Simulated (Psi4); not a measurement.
# C2H4N+ (SMILES CC#[NH+]): PBE/6-311G(d,p) (sweep point 6)

What is the vertical ionisation energy of C2H4N+ at PBE/6-311G** (sweep point 6)? 

The calculation is run with Psi4 1.11.

### 1 The molecule

The species is C2H4N+ (7 atoms), meant as a singlet with charge +1. As SMILES, `CC#[NH+]`. The coordinates come from a GFN2-xTB relaxation.

Bond lengths: C1–C2 1.386 Å, C2–N3 1.148 Å, C1–H4 1.095 Å, C1–H5 1.095 Å, C1–H6 1.095 Å, N3–H7 1.002 Å. Angles: C1–C2–N3 179.8°, C2–C1–H4 110.0°, C2–C1–H5 110.2°, C2–C1–H6 110.2°, C2–N3–H7 179.6°, H4–C1–H5 108.8°, H4–C1–H6 108.8°, H5–C1–H6 108.8°.

### 2 A single-point energy at PBE/6-311G(d,p) (sweep point 6)

c2h4n.in reads:

```
memory 1600 mb

molecule {
  1 1
  C     -0.685640     0.519420    -0.277750
  C      0.367920    -0.273690     0.149730
  N      1.239250    -0.933880     0.500800
  H     -1.494910    -0.109310    -0.664790
  H     -0.352000     1.194970    -1.072680
  H     -1.070300     1.117170     0.555560
  H      1.995680    -1.514690     0.809120
  symmetry c1
}

set puream true
set scf_type pk
set dft_radial_points 99
set dft_spherical_points 590

result = energy('pbe/6-311G**')
```

The run is started by

```sh
$ psi4 -n 1 c2h4n.in c2h4n.out
```

c2h4n.out:

```text
[...]
  Running in c1 symmetry.
[...]
  Nuclear repulsion =   66.184252515091089
[...]
  Multiplicity = 1
[...]
  Nalpha       = 11
  Nbeta        = 11
[...]
    Number of basis functions: 78
[...]
   @RKS iter   1:  -132.67324653535366    1.25819e-01   9.85399e-03 ADIIS/DIIS
[...]
   @RKS iter   9:  -132.92808083795998   -6.95354e-09   5.79455e-08 DIIS
[...]
    Orbital Energies [Eh]
    ---------------------
    Doubly Occupied:
       1A    -14.299350     2A    -10.246363     3A    -10.143764
       4A     -1.153176     5A     -0.965065     6A     -0.853857
       7A     -0.695815     8A     -0.661277     9A     -0.661220
      10A     -0.579548    11A     -0.579528
[...]
  @RKS Final Energy:  -132.92808083795998
   => Energetics <=
    Nuclear Repulsion Energy =             66.1842525150910888
    One-Electron Energy =                -303.1127219271829745
    Two-Electron Energy =                 122.7778429033852774
    DFT Exchange-Correlation Energy =     -18.7774543292533735
    Empirical Dispersion Energy =           0.0000000000000000
    VV10 Nonlocal Energy =                  0.0000000000000000
    Total Energy =                       -132.9280808379599819
[...]
 Multipole Moments:
 ------------------------------------------------------------------------------------
     Multipole            Electronic (a.u.)      Nuclear  (a.u.)        Total (a.u.)
 ------------------------------------------------------------------------------------
 L = 1.  Multiply by 2.5417464519 to convert [e a0] to [Debye]
 Dipole X            :          2.1353464           -1.9917418            0.1436047
 Dipole Y            :         -1.6047942            1.4888568           -0.1159374
 Dipole Z            :          0.8654058           -0.8056220            0.0597838
 Magnitude           :                                                    0.1940048
[...]
```

Wall time 6.3 s (1 thread of AMD EPYC 9R45 (Zen 5), shared host); peak memory 1.1 GiB.

### 3 Doublet [C2H4N]2+ at the same level

calc.in reads:

```
memory 1600 mb

molecule {
  2 2
  C     -0.685640     0.519420    -0.277750
  C      0.367920    -0.273690     0.149730
  N      1.239250    -0.933880     0.500800
  H     -1.494910    -0.109310    -0.664790
  H     -0.352000     1.194970    -1.072680
  H     -1.070300     1.117170     0.555560
  H      1.995680    -1.514690     0.809120
  units angstrom
  symmetry c1
}

set globals {
  basis 6-311G**
  reference uks
  puream true
  scf_type pk
  dft_radial_points 99
  dft_spherical_points 590
  maxiter 150
}

energy("pbe")
```

The run is started by

```sh
$ psi4 calc.in calc.out -n 1
```

calc.out:

```text
[...]
  Running in c1 symmetry.
[...]
  Nuclear repulsion =   66.184252515091089
[...]
  Multiplicity = 2
[...]
  Nalpha       = 11
  Nbeta        = 10
[...]
    Number of basis functions: 78
[...]
   @UKS iter   1:  -132.02762503771129    7.71441e-01   7.72435e-03 ADIIS/DIIS
[...]
   @UKS iter  15:  -132.20526236125824   -7.18305e-08   9.42454e-07 DIIS
[...]
   @S^2 Observed:                7.562269758E-01
[...]
    Orbital Energies [Eh]
    ---------------------
    Alpha Occupied:
       1A    -14.649859     2A    -10.570380     3A    -10.466314
       4A     -1.488962     5A     -1.275868     6A     -1.156122
       7A     -1.004237     8A     -0.985569     9A     -0.960942
      10A     -0.914391    11A     -0.881929
    Alpha Virtual:
      12A     -0.605830    13A     -0.586416    14A     -0.427802
      15A     -0.381241    16A     -0.338937    17A     -0.327251
      18A     -0.323561    19A     -0.266944    20A     -0.187092
      21A     -0.175529    22A     -0.169654    23A     -0.077085
      24A     -0.067746    25A      0.004404    26A      0.060133
[...]
  @UKS Final Energy:  -132.20526236125824
   => Energetics <=
    Nuclear Repulsion Energy =             66.1842525150910888
    One-Electron Energy =                -295.9274408838912791
    Two-Electron Energy =                 115.9476080641731812
    DFT Exchange-Correlation Energy =     -18.4096820566312331
    Empirical Dispersion Energy =           0.0000000000000000
    VV10 Nonlocal Energy =                  0.0000000000000000
    Total Energy =                       -132.2052623612582352
[...]
 Multipole Moments:
 ------------------------------------------------------------------------------------
     Multipole            Electronic (a.u.)      Nuclear  (a.u.)        Total (a.u.)
 ------------------------------------------------------------------------------------
 L = 1.  Multiply by 2.5417464519 to convert [e a0] to [Debye]
 Dipole X            :          1.6848419           -1.9917418           -0.3068999
 Dipole Y            :         -1.3816592            1.4888568            0.1071976
 Dipole Z            :          0.6779035           -0.8056220           -0.1277185
 Magnitude           :                                                    0.3492719
[...]
```

Wall time 14 s (1 thread of AMD EPYC 9R45 (Zen 5), shared host); peak memory 1.1 GiB.

### 4 Summary of results

At PBE/6-311G** (sweep point 6):

| quantity | value |
| --- | --- |
| singlet C2H4N+: total energy | -132.92808 Eh |
| singlet C2H4N+: HOMO energy | -15.77 eV |
| singlet C2H4N+: LUMO energy | -7.93 eV |
| singlet C2H4N+: HOMO–LUMO gap | 7.84 eV |
| doublet [C2H4N]2+: total energy | -132.20526 Eh |
| doublet [C2H4N]2+: HOMO energy (highest over α and β) | -23.71 eV |
| doublet [C2H4N]2+: LUMO energy (lowest over α and β) | -23.56 eV |
| doublet [C2H4N]2+: ⟨S²⟩ | 0.756 |
| vertical ionisation energy (to the doublet dication) | 19.669 eV |

**Reading.** The vertical ionisation energy comes to 19.67 eV (454 kcal/mol). The negative HOMO energy of the first species, 15.77 eV, lies 3.90 eV below that difference.
